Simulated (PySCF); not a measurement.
# 3-aminopentane: a tour of settings

Aim: see how 3-aminopentane (`CCC(N)CC`) answers to the choice of functional, basis, grid and SCF options.

The runs use PySCF 2.14.0, with density-fitted response routines of our own; the level of theory stands in each step. All values are computed, except where a source is named. Atoms count from 0, in the outputs and in this text.

### Step 1. The molecule as given

19 atoms, charge 0, multiplicity 1; geometry from: GFN2-xTB.

Bonds of the start (Å): C0–C1 1.53, C1–C2 1.54, C2–N3 1.45, C2–C4 1.53, C4–C5 1.52, C0–H6 1.09, C0–H7 1.09, C0–H8 1.09, C1–H9 1.09, C1–H10 1.09, C2–H11 1.10, N3–H12 1.01, N3–H13 1.02, C4–H14 1.09, C4–H15 1.09, C5–H16 1.09, C5–H17 1.09, C5–H18 1.09.

### Step 2. Nuclear shieldings: PBE0/pcSseg-1

What the job is given:

```
{"job": {"kind": "nmr", "xc": "PBE0", "basis": "pcSseg-1"}, "charge": 0, "multiplicity": 1}
C     -2.519737     0.155455     0.111551
C     -1.232470    -0.653146     0.236129
C      0.034590     0.208690     0.069689
N      0.161712     0.821260    -1.243215
C      1.290075    -0.628115     0.340718
C      2.551416     0.224934     0.311010
H     -2.529182     0.967640     0.836101
H     -3.384676    -0.478592     0.293779
H     -2.621640     0.582623    -0.884738
H     -1.224146    -1.445446    -0.518265
H     -1.203788    -1.130187     1.217675
H     -0.002804     1.029417     0.796869
H     -0.607355     1.457699    -1.416184
H      0.143751     0.103746    -1.961380
H      1.361490    -1.410390    -0.418842
H      1.193089    -1.113984     1.313622
H      2.620264     0.743018    -0.640827
H      3.435373    -0.393882     0.445031
H      2.524235     0.968511     1.103817
```

Level: GIAO PBE0/pcSseg-1 NMR shielding, non-relativistic, gas phase.

On the command line:

```console
> OMP_NUM_THREADS=1 python probes_run.py task.json out
```

The driver reads the jobs from task.json and runs them one after another.

Log:

```text
coarse grid: 14552 points
cycle   1  E = -252.6733524520  dE =  3.883e-01  |g| = 4.897e-01  |ddm| = 3.564e+00
cycle   2  E = -252.6589654910  dE =  1.439e-02  |g| = 5.635e-01  |ddm| = 9.433e-01
cycle   3  E = -252.7356033274  dE = -7.664e-02  |g| = 4.383e-02  |ddm| = 5.111e-01
cycle   4  E = -252.7358923411  dE = -2.890e-04  |g| = 2.280e-02  |ddm| = 5.237e-02
cycle   5  E = -252.7360044962  dE = -1.122e-04  |g| = 4.373e-03  |ddm| = 2.175e-02
cycle   6  E = -252.7360085746  dE = -4.078e-06  |g| = 6.409e-04  |ddm| = 4.119e-03
final grid: 136872 points
cycle   7  E = -252.7707627975  dE = -4.530e-05  |g| = 9.509e-03  |ddm| = 3.227e-02
cycle   8  E = -252.7707550261  dE =  7.771e-06  |g| = 1.114e-02  |ddm| = 1.796e-02
cycle   9  E = -252.7707856590  dE = -3.063e-05  |g| = 5.787e-04  |ddm| = 9.720e-03
cycle  10  E = -252.7707857218  dE = -6.287e-08  |g| = 2.408e-04  |ddm| = 7.190e-04
cycle  11  E = -252.7707857345  dE = -1.261e-08  |g| = 4.034e-05  |ddm| = 2.159e-04
cycle  12  E = -252.7707857348  dE = -3.179e-10  |g| = 1.323e-05  |ddm| = 4.255e-05
converged SCF energy = -252.7707857348

GIAO shielding tensors (ppm)
atom      isotropic    diamagn.    paramagn.     s11        s22        s33       span
  0 C      173.449     246.768     -73.319    159.956    173.009    187.382     27.427
  1 C      147.614     248.950    -101.336    133.160    138.324    171.358     38.198
  2 C      127.277     246.777    -119.500    115.404    126.295    140.133     24.729
  3 N      223.542     317.480     -93.938    177.496    219.505    273.625     96.130
  4 C      150.779     247.466     -96.687    136.585    144.808    170.943     34.358
  5 C      172.567     245.162     -72.595    159.395    171.219    187.087     27.692
  6 H       31.028      30.233       0.795     26.735     28.906     37.442     10.707
  7 H       30.506      28.117       2.389     25.792     27.681     38.045     12.253
  8 H       30.476      30.691      -0.215     25.729     30.091     35.607      9.878
  9 H       30.957      32.997      -2.040     26.671     31.193     35.006      8.335
 10 H       30.244      32.745      -2.501     24.966     30.464     35.301     10.334
 11 H       29.746      34.168      -4.421     26.725     28.926     33.589      6.864
 12 H       30.307      33.657      -3.350     23.326     28.077     39.518     16.191
 13 H       32.542      34.016      -1.473     26.731     29.267     41.630     14.898
 14 H       30.745      32.559      -1.814     26.526     30.853     34.857      8.331
 15 H       30.225      32.185      -1.960     24.994     30.416     35.265     10.271
 16 H       29.522      29.332       0.190     23.920     30.304     34.343     10.423
 17 H       30.764      27.712       3.052     26.028     28.008     38.256     12.228
 18 H       30.964      29.415       1.549     26.605     28.828     37.459     10.854
```

Wall time 24 s (1 thread of Arm Neoverse V1, shared host); peak memory 0.75 GiB.

Shifts follow as δ = σ(reference) − σ, with reference shieldings (ppm) from runs at the same level and on the same kind of geometry: 1H TMS 31.72, 13C TMS 186.9, 15N NH3 267.7. The references are single molecules in the gas phase, so shifts against H2O, NH3, PH3, H3PO4 or CFCl3 are not on the usual liquid scales and can be off by tens of ppm. Atoms listed in one row are averaged.

| atoms | environment | σ (ppm) | δ (ppm) | δ scaled to CDCl3 |
| --- | --- | --- | --- | --- |
| C2 | sp3 CH bonded to N | 127.3 | 59.6 | 56.3 |
| C1, C4 | sp3 CH2 | 149.2 | 37.7 | 34.9 |
| C0, C5 | methyl carbon | 173.0 | 13.9 | 11.7 |
| H11 | hydrogen on an sp3 CH bonded to N | 29.75 | 1.97 | 1.96 |
| H10, H15 | hydrogen on an sp3 CH2 | 30.23 | 1.48 | 1.50 |
| H6, H7, H8, H16, H17, H18 | hydrogen on a methyl carbon | 30.54 | 1.17 | 1.21 |
| H9, H14 | hydrogen on an sp3 CH2 | 30.85 | 0.87 | 0.92 |
| H12, H13 | hydrogen on an amine nitrogen | 31.42 | 0.29 | – |
| N3 | amine nitrogen | 223.5 | 44.2 | – |

The scaled column applies a straight-line fit of computed shieldings to shifts measured in CDCl3 (root-mean-square error 0.16 ppm for H, 1.9 ppm for C).

Charges from the same density, by scheme (e):

| atoms | Mulliken | IAO | Hirshfeld | ESP fit |
| --- | --- | --- | --- | --- |
| C0, C5 | -0.25 | -0.42 | -0.12 | -0.13 |
| C1, C4 | -0.22 | -0.26 | -0.07 | -0.12 |
| C2 | -0.17 | 0.01 | 0.02 | 0.37 |
| N3 | -0.41 | -0.57 | -0.22 | -0.96 |

Mayer bond orders: C0–C1 1.06, C1–C2 1.00, C2–N3 1.01, C2–C4 1.01, C4–C5 1.06.

### Step 3. Ultraviolet spectrum: PBE0/def2-SVPD

The job, as its differences from that of step 2:

```diff
@@ -1,2 +1,2 @@
-{"job": {"kind": "nmr", "xc": "PBE0", "basis": "pcSseg-1"}, "charge": 0, "multiplicity": 1}
+{"job": {"kind": "uv", "xc": "PBE0", "basis": "def2-SVPD", "nstates": 6, "ntriplets": 2}, "charge": 0, "multiplicity": 1}
 C     -2.519737     0.155455     0.111551
```

Method: TDDFT PBE0/def2-SVPD, vertical, gas phase, core orbitals frozen in the response.

Log:

```text
coarse grid: 14552 points
cycle   1  E = -252.5466676191  dE =  3.282e-01  |g| = 4.692e-01  |ddm| = 5.902e+00
cycle   2  E = -252.5291771520  dE =  1.749e-02  |g| = 5.558e-01  |ddm| = 2.538e+00
cycle   3  E = -252.6058924750  dE = -7.672e-02  |g| = 4.944e-02  |ddm| = 1.444e+00
cycle   4  E = -252.6063066423  dE = -4.142e-04  |g| = 2.497e-02  |ddm| = 1.426e-01
cycle   5  E = -252.6064484266  dE = -1.418e-04  |g| = 4.095e-03  |ddm| = 5.815e-02
cycle   6  E = -252.6064522477  dE = -3.821e-06  |g| = 7.230e-04  |ddm| = 1.801e-02
final grid: 136872 points
cycle   7  E = -252.6403188870  dE = -5.792e-05  |g| = 9.195e-03  |ddm| = 1.825e-01
cycle   8  E = -252.6403108133  dE =  8.074e-06  |g| = 1.086e-02  |ddm| = 3.924e-02
cycle   9  E = -252.6403408516  dE = -3.004e-05  |g| = 7.055e-04  |ddm| = 2.089e-02
cycle  10  E = -252.6403409540  dE = -1.024e-07  |g| = 2.657e-04  |ddm| = 2.194e-03
cycle  11  E = -252.6403409700  dE = -1.597e-08  |g| = 4.934e-05  |ddm| = 7.017e-04
cycle  12  E = -252.6403409705  dE = -5.169e-10  |g| = 1.663e-05  |ddm| = 1.846e-04
converged SCF energy = -252.6403409705

Static polarisability (au): isotropic 71.860, principal 64.204 68.450 82.926

Singlet excitations
state   eV       nm        f      main configurations
  1   6.2337    198.9   0.02569   H->L 0.93
  2   6.9266    179.0   0.00742   H->L+1 0.69, H->L+2 0.26
  3   7.1387    173.7   0.00622   H->L+2 0.49, H->L+3 0.25, H->L+1 0.23
  4   7.3417    168.9   0.00663   H->L+3 0.66, H->L+2 0.22
  5   7.8697    157.5   0.00229   H->L+4 0.94
  6   8.1327    152.5   0.00237   H->L+5 0.62, H->L+6 0.33

Triplet excitations (Tamm-Dancoff, eV): 5.9823 6.8066
```

Wall time 42 s (1 thread of Arm Neoverse V1, shared host); peak memory 0.89 GiB.

The orbitals next to the gap, with their largest atomic shares:

| orbital | eV | atoms |
| --- | --- | --- |
| HOMO−3 | -9.38 | C4 19 %, C5 18 %, H15 11 % |
| HOMO−2 | -9.24 | C4 18 %, C2 15 %, C5 14 % |
| HOMO−1 | -8.92 | C2 20 %, C4 20 %, C5 13 % |
| HOMO | -6.78 | N3 59 %, C2 10 %, C1 10 % |
| LUMO | 0.69 | C0 17 %, C1 10 %, H12 8 % |
| LUMO+1 | 1.27 | H14 12 %, C4 11 %, C0 11 % |
| LUMO+2 | 1.42 | C5 16 %, H11 14 %, H18 13 % |

With each of the 6 states as a Gaussian band of 0.4 eV half-width at 1/e, the curve within the window shown has maxima at 198 nm (ε 1,100), 174 nm (ε 700) L/(mol cm). Beyond the last state computed it falls off for lack of states. The curve at chosen wavelengths:

| nm | ε (L/mol/cm) |
| --- | --- |
| 147 | 68 |
| 150 | 123 |
| 153 | 170 |
| 156 | 199 |
| 159 | 230 |
| 162 | 298 |
| 165 | 414 |
| 167 | 505 |
| 170 | 626 |
| 173 | 691 |
| 176 | 686 |
| 179 | 633 |
| 182 | 581 |
| 185 | 581 |
| 188 | 660 |
| 191 | 802 |
| 194 | 951 |
| 197 | 1045 |
| 200 | 1044 |
| 202 | 988 |
| 205 | 839 |
| 208 | 652 |
| 211 | 466 |
| 214 | 309 |
| 217 | 191 |
| 220 | 111 |

Further results of this job:

| property | computed |
| --- | --- |
| dipole moment (D) | 1.30 |
| polarisability (Å³) | 10.65 |
| HOMO–LUMO gap (eV) | 7.47 |
| −ε(HOMO) (eV) | 6.78 |

### Step 4. Nuclear shieldings: BLYP/6-311G**

The job, as its differences from that of step 3:

```diff
@@ -1,2 +1,2 @@
-{"job": {"kind": "uv", "xc": "PBE0", "basis": "def2-SVPD", "nstates": 6, "ntriplets": 2}, "charge": 0, "multiplicity": 1}
+{"job": {"kind": "nmr", "xc": "BLYP", "basis": "6-311G**", "pop": true}, "charge": 0, "multiplicity": 1}
 C     -2.519737     0.155455     0.111551
```

With the program's defaults for keys left out, this is: GIAO BLYP/6-311G** NMR shielding, non-relativistic, gas phase.

Log:

```text
coarse grid: 14552 points
cycle   1  E = -252.8768689078  dE =  2.501e-01  |g| = 7.760e-01  |ddm| = 3.125e+00
cycle   2  E = -252.6052785791  dE =  2.716e-01  |g| = 1.290e+00  |ddm| = 1.985e+00
cycle   3  E = -253.0316138514  dE = -4.263e-01  |g| = 1.175e-01  |ddm| = 1.429e+00
cycle   4  E = -253.0338435409  dE = -2.230e-03  |g| = 6.608e-02  |ddm| = 1.577e-01
cycle   5  E = -253.0347895810  dE = -9.460e-04  |g| = 1.190e-02  |ddm| = 5.818e-02
cycle   6  E = -253.0348192216  dE = -2.964e-05  |g| = 3.496e-03  |ddm| = 1.256e-02
cycle   7  E = -253.0348217904  dE = -2.569e-06  |g| = 8.780e-04  |ddm| = 2.818e-03
final grid: 136872 points
cycle   8  E = -253.0275455570  dE = -5.727e-05  |g| = 1.104e-02  |ddm| = 4.766e-02
cycle   9  E = -253.0275004295  dE =  4.513e-05  |g| = 1.743e-02  |ddm| = 2.100e-02
cycle  10  E = -253.0275741228  dE = -7.369e-05  |g| = 1.251e-03  |ddm| = 1.398e-02
cycle  11  E = -253.0275744152  dE = -2.924e-07  |g| = 4.956e-04  |ddm| = 1.467e-03
cycle  12  E = -253.0275744697  dE = -5.456e-08  |g| = 6.069e-05  |ddm| = 4.191e-04
cycle  13  E = -253.0275744705  dE = -7.500e-10  |g| = 1.969e-05  |ddm| = 6.385e-05
converged SCF energy = -253.0275744705

GIAO shielding tensors (ppm)
atom      isotropic    diamagn.    paramagn.     s11        s22        s33       span
  0 C      168.202     244.284     -76.082    153.583    167.156    183.867     30.283
  1 C      139.164     245.416    -106.252    123.370    129.982    164.141     40.771
  2 C      116.250     245.117    -128.867    104.212    115.157    129.380     25.168
  3 N      217.305     312.569     -95.264    167.605    211.751    272.559    104.955
  4 C      142.608     244.014    -101.407    127.929    136.128    163.766     35.837
  5 C      167.093     242.767     -75.674    153.153    164.565    183.560     30.407
  6 H       31.545      30.359       1.186     27.761     29.560     37.313      9.553
  7 H       30.999      28.921       2.078     26.755     28.625     37.615     10.860
  8 H       30.862      30.734       0.127     26.645     30.711     35.228      8.583
  9 H       31.382      32.647      -1.265     27.353     32.018     34.776      7.423
 10 H       30.445      32.327      -1.882     25.714     30.986     34.634      8.920
 11 H       29.929      33.434      -3.504     27.178     29.332     33.277      6.099
 12 H       30.771      32.697      -1.927     24.485     29.044     38.783     14.297
 13 H       33.203      32.985       0.218     27.929     30.266     41.414     13.485
 14 H       31.137      32.203      -1.067     27.235     31.688     34.487      7.252
 15 H       30.483      31.824      -1.341     25.768     31.120     34.560      8.792
 16 H       30.026      29.310       0.715     24.881     31.015     34.180      9.299
 17 H       31.246      28.567       2.679     27.022     28.941     37.774     10.752
 18 H       31.477      29.648       1.829     27.681     29.478     37.272      9.591
```

Run time: 38 s. Hardware: 1 thread of Arm Neoverse V1, shared host; peak memory 0.67 GiB.

Key values: δ C2 66.0, C1 41.3, C0 14.6, N3 55.4, H11 2.31, H10 1.78 ppm (means over like atoms).

### Step 5. Nuclear shieldings: PBE0/pcSseg-1 in water

The job, as its differences from that of step 4:

```diff
@@ -1,2 +1,2 @@
-{"job": {"kind": "nmr", "xc": "BLYP", "basis": "6-311G**", "pop": true}, "charge": 0, "multiplicity": 1}
+{"job": {"kind": "nmr", "xc": "PBE0", "basis": "pcSseg-1", "solvent": "water", "pop": false}, "charge": 0, "multiplicity": 1}
 C     -2.519737     0.155455     0.111551
```

Level: GIAO PBE0/pcSseg-1 NMR shielding, non-relativistic, IEF-PCM water.

Log:

```text
coarse grid: 14552 points
cycle   1  E = -252.6829142975  dE =  3.793e-01  |g| = 4.757e-01  |ddm| = 3.564e+00
cycle   2  E = -252.6735113324  dE =  9.403e-03  |g| = 5.320e-01  |ddm| = 8.688e-01
cycle   3  E = -252.7417042302  dE = -6.819e-02  |g| = 3.733e-02  |ddm| = 4.526e-01
cycle   4  E = -252.7418935200  dE = -1.893e-04  |g| = 2.099e-02  |ddm| = 4.079e-02
cycle   5  E = -252.7419865696  dE = -9.305e-05  |g| = 3.882e-03  |ddm| = 1.832e-02
cycle   6  E = -252.7419898194  dE = -3.250e-06  |g| = 4.325e-04  |ddm| = 3.445e-03
final grid: 136872 points
cycle   7  E = -252.7766942572  dE = -4.595e-05  |g| = 9.326e-03  |ddm| = 3.203e-02
cycle   8  E = -252.7766884696  dE =  5.788e-06  |g| = 1.065e-02  |ddm| = 1.712e-02
cycle   9  E = -252.7767162953  dE = -2.783e-05  |g| = 5.079e-04  |ddm| = 8.885e-03
cycle  10  E = -252.7767163397  dE = -4.433e-08  |g| = 2.349e-04  |ddm| = 5.705e-04
cycle  11  E = -252.7767163515  dE = -1.184e-08  |g| = 3.390e-05  |ddm| = 1.970e-04
cycle  12  E = -252.7767163517  dE = -2.213e-10  |g| = 1.059e-05  |ddm| = 3.363e-05
converged SCF energy = -252.7767163517

GIAO shielding tensors (ppm)
atom      isotropic    diamagn.    paramagn.     s11        s22        s33       span
  0 C      174.187     246.956     -72.769    160.693    173.683    188.185     27.492
  1 C      148.598     248.748    -100.150    135.136    138.362    172.295     37.160
  2 C      127.646     246.539    -118.893    115.501    126.741    140.696     25.195
  3 N      228.195     319.016     -90.820    182.029    225.564    276.993     94.964
  4 C      151.950     247.809     -95.858    137.761    145.864    172.226     34.465
  5 C      173.150     246.008     -72.858    160.226    171.372    187.852     27.626
  6 H       30.976      30.232       0.744     26.650     28.890     37.388     10.738
  7 H       30.538      28.103       2.434     25.780     27.704     38.130     12.350
  8 H       30.340      30.577      -0.237     25.510     29.958     35.552     10.043
  9 H       30.780      32.853      -2.073     26.466     31.000     34.875      8.409
 10 H       30.239      32.682      -2.443     24.878     30.502     35.338     10.460
 11 H       29.680      34.121      -4.441     26.653     28.814     33.572      6.919
 12 H       30.016      33.561      -3.545     22.725     27.673     39.650     16.925
 13 H       32.055      33.896      -1.841     26.225     28.428     41.511     15.287
 14 H       30.651      32.533      -1.882     26.378     30.704     34.871      8.493
 15 H       30.192      32.191      -2.000     24.901     30.345     35.329     10.428
 16 H       29.843      29.926      -0.083     24.243     30.677     34.609     10.366
 17 H       30.704      27.795       2.909     25.951     27.932     38.230     12.280
 18 H       30.952      29.552       1.400     26.611     28.773     37.470     10.859
```

Wall time 23 s (1 thread of Arm Neoverse V1, shared host); peak memory 0.93 GiB.

In short: δ C2 60.2, C1 37.6, C0 14.2, N3 42.4, H11 2.01, H10 1.47 ppm (means over like atoms).

[end of part 1 of 2]
